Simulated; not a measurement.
The input (input.yaml):

```yaml
crystal:
  periodic: [false, false, false]
  atoms:
    - { symbol: Al, position_ang: [0.0, 0.0, 0.0] }
    - { symbol: H, position_ang: [1.0658, 0.0, 1.4006] }
    - { symbol: O, position_ang: [1.9504, 0.0, 0.3409] }
    - { symbol: H, position_ang: [2.2503, -0.9519, 0.186] }
    - { symbol: C, position_ang: [-1.706, 0.0, -0.985] }
    - { symbol: H, position_ang: [-2.2662, -0.9305, -0.7558] }
    - { symbol: H, position_ang: [-2.3102, 0.8797, -0.6796] }
    - { symbol: H, position_ang: [-1.5043, 0.0508, -2.0753] }
basis:
  gaussian: { orbitals: def2-SVP }
hamiltonian:
  xc: blyp
  dispersion: d4
relax:
  f_tol: 0.15
  max_steps: 25
  restrain:
    - { distance: [1, 2], at: 1.01, k: 30.0 }
    - { distance: [0, 1], at: 2.76, k: 30.0 }
    - { distance: [0, 2], at: 2.98, k: 30.0 }
```

Command:

```bash
$ dft run input.yaml --threads 1 --pin off --max-ram 2048MiB --backend cpu --events-out ev --progress --plain --runs-dir out
```

Hardware: 1 thread of Arm Neoverse V1, with other jobs on the host.

Roughly how long does this run take, and how much memory?

27 s, with a peak of 0.13 GiB, for 14 ionic steps.
